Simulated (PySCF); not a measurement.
# MP2/STO-6G run of BH3F− (SMILES [H][B-]([H])([H])F)

What is the vertical singlet–triplet gap of BH3F− at MP2/STO-6G? Input form: a Python script.

The results are computed with PySCF 2.14.0.

8 further runs of the same task are left out: 8 set aside as unsound or not needed.

### 1 The system as given

The species is BH3F− (5 atoms), meant as a singlet with charge -1. SMILES: `[H][B-]([H])([H])F`. Geometry: relaxed at GFN2-xTB.

Bond lengths: B1–F2 1.447 Å, B1–H3 1.227 Å, B1–H4 1.228 Å, B1–H5 1.226 Å. Angles: F2–B1–H3 108.4°, F2–B1–H4 108.4°, F2–B1–H5 108.4°, H3–B1–H4 110.5°, H3–B1–H5 110.6°, H4–B1–H5 110.5°.

### 2 The energy at MP2/STO-6G

Input file run.py:

```python
from pyscf import gto, mp

mol = gto.Mole()
mol.atom = '''
B     -0.000661     0.000680    -0.107960
F      0.023622    -0.039571     2.625264
H      2.192215     0.022148    -0.858446
H     -1.115978     1.913631    -0.801508
H     -1.099197    -1.896888    -0.857369
'''
mol.basis = 'sto-6g'
mol.max_memory = 1860
mol.charge = -1
mol.spin = 0
mol.verbose = 3
mol.unit = 'bohr'
mol.build()

hf = mol.RHF()
hf.conv_tol = 1e-10
hf.kernel()
if not hf.converged:
    hf = hf.newton().run(hf.mo_coeff, hf.mo_occ)

pt = mp.MP2(hf, frozen=2).run()
e_final = pt.e_tot
print(f'total energy: {e_final:.8f} hartree')
```

Command:

```sh
$ OMP_NUM_THREADS=1 python run.py
```

The program printed:

```text
converged SCF energy = -125.235999913303
E(RMP2) = -125.290360463666  E_corr = -0.054360550363289
E(SCS-RMP2) = -125.297981067571  E_corr = -0.0619811542684955
total energy: -125.29036046 hartree
```

It took 1.1 s on 1 thread of Arm Neoverse N1, shared host; peak memory 0.12 GiB.

### 3 The triplet at the same level

Input file calc.py:

```python
from pyscf import gto, mp

mol = gto.M(
    atom='''
B   -0.000350   0.000360  -0.057130
F    0.012500  -0.020940   1.389230
H    1.160070   0.011720  -0.454270
H   -0.590550   1.012650  -0.424140
H   -0.581670  -1.003790  -0.453700
''',
    verbose=3,
    spin=2,
    charge=-1,
    basis='sto-6g',
    max_memory=1860,
)

hf = mol.UHF()
hf.conv_tol = 1e-10
hf.kernel()
if not hf.converged:
    hf = hf.newton().run(hf.mo_coeff, hf.mo_occ)

pt = mp.MP2(hf, frozen=2).run()
etot = pt.e_tot
print('E(%s) = %.9f' % ('MP2', etot))
```

Command:

```sh
$ OMP_NUM_THREADS=1 python calc.py
```

The program printed:

```text
WARN: HOMO 0.43325284457597 >= LUMO -0.304224365110168

WARN: HOMO 0.61118973792181 >= LUMO 0.384520403914087

WARN: HOMO 0.517401174435435 >= LUMO 0.397263745651199

WARN: HOMO 0.48165232295872 >= LUMO 0.456928208781311

converged SCF energy = -124.76216496248  <S^2> = 2.0060306  2S+1 = 3.0040177
E(UMP2) = -124.799280427922  E_corr = -0.0371154654418861
E(SCS-UMP2) = -124.804697766571  E_corr = -0.0425328040914588
E(MP2) = -124.799280428
```

Wall time 1.1 s (1 thread of Arm Neoverse N1, shared host); peak memory 0.12 GiB.

### 4 Outcome

At MP2/STO-6G, 2 core orbitals frozen:

| quantity | value |
| --- | --- |
| singlet: total energy | -125.29036 Eh |
| singlet: HOMO energy (Hartree–Fock orbitals) | -1.05 eV |
| singlet: LUMO energy (Hartree–Fock orbitals) | 26.32 eV |
| singlet: HOMO–LUMO gap (to an unbound level, set by the basis) | 27.37 eV |
| singlet: correlation energy (2 core orbitals frozen) | -54.4 mEh |
| triplet: total energy | -124.79928 Eh |
| triplet: HOMO energy (Hartree–Fock orbitals) (highest over α and β) | 12.16 eV |
| triplet: LUMO energy (Hartree–Fock orbitals) (lowest over α and β) | 14.34 eV |
| triplet: correlation energy (2 core orbitals frozen) | -37.1 mEh |
| triplet: ⟨S²⟩ of the reference determinant | 2.006 |
| vertical energy of the triplet above the singlet | 13.363 eV |

**Reading.** At this shape the triplet lies 13.36 eV (308 kcal/mol) above the singlet. For an anion a state so high probably lies above electron detachment. In a minimal basis such a difference can be off by several eV, whatever the method. Mulliken charges (singlet) of the mean-field density run from -0.37 on F2 to +0.07 on B1. The HOMO (triplet) lies at positive energy, 12.16 eV: the electron is unbound at this level or held by a compact basis; values depend on the basis.
